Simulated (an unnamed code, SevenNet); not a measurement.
For 1T (CdI2-type) VSe₂, the machine-learned potential SevenNet-l3i5 (trained on PBE and PBE+U data) gives:

| Property | Value |
|---|---|
| lattice parameter a | 3.347 Å |
| c axis length | 6.735 Å |

### Question
What does r²SCAN+rVV10 (unnamed code, PAW, without spin polarisation) give for the same quantities?

### Answer

- lattice constant a: 3.332 Å (falls by 0.4 %)
- lattice parameter c: 6.223 Å (decreases by 7.6 %)

Changes are worked out from the printed values.

Unless a cell is named, each level is at its own relaxed cell (SevenNet-l3i5 21.79, r²SCAN+rVV10 19.95 Å³/atom).

The unnamed code's density-functional and Hartree–Fock values are scalar-relativistic unless marked +SOC, with PAW data made under PBE.
